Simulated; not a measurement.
## Voigt–Reuss–Hill shear modulus of rock-salt KBr at several levels of theory

No measured value is used here.

### Question
Put these levels in order of the Voigt–Reuss–Hill shear modulus that they give for rock-salt KBr, smallest first: LDA, PBEsol, r²SCAN.

### Answer
PBEsol (8.16 GPa), r²SCAN (8.66 GPa), LDA (9.68 GPa)

Unless a cell is named, each level is at its own relaxed cell (LDA 32.34, PBEsol 35.11, r²SCAN 36.08 Å³/atom).

Each level is taken at its own relaxed cell. Cutoffs differ between the levels. The program's density-functional and Hartree–Fock values are scalar-relativistic unless marked +SOC, with PAW data made under PBE.
